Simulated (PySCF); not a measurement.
Gas-phase reaction: 3 (CH₃)₂SiCl₂ + SiCl₄ → 4 SiH₃Cl + 3 t-C₂H₂Cl₂

Computed with PySCF (xtb for GFN2) and rigid-rotor harmonic-oscillator thermochemistry at 1 bar. † marks an energy on the PBE0/def2-TZVP geometry and frequencies; other levels use their own. MP2 and CCSD(T) freeze the core. All species are closed-shell singlets. B3LYP is the form with VWN-RPA correlation. MP2 isn't extrapolated to the basis-set limit; its ΔH°(298 K) is 1489.6 kJ in def2-SVP and 1554.9 kJ in def2-TZVPP. CCSD(T) isn't extrapolated to the basis-set limit. The harmonic model lacks anharmonicity and excited electronic states, which grow with temperature; levels with a mode under 35 cm⁻¹ are left out. Internal rotation in (CH₃)₂SiCl₂ is treated as a harmonic vibration of one conformer, which makes the entropy rough.

```
level              ΔE electronic, kJ  ΔH°(298 K), kJ  ΔS°(298 K), J/K  ΔG°(1000 K), kJ
-----------------  -----------------  --------------  ---------------  ---------------
B3LYP/def2-TZVP†                1473            1385              462              940
BLYP/def2-TZVP†                 1390            1302              462              858
CCSD(T)/def2-SVP†               1494            1406              462              961
GFN2-xTB                         806             698              421              283
HF/def2-TZVP†                   1501            1413              462              968
MP2/def2-SVP†                   1577            1490              462             1045
PBE0/def2-SVP†                  1590            1502              462             1057
```
ΔH° is lowest at GFN2-xTB and highest at PBE0/def2-SVP†. No reference value is set beside these.
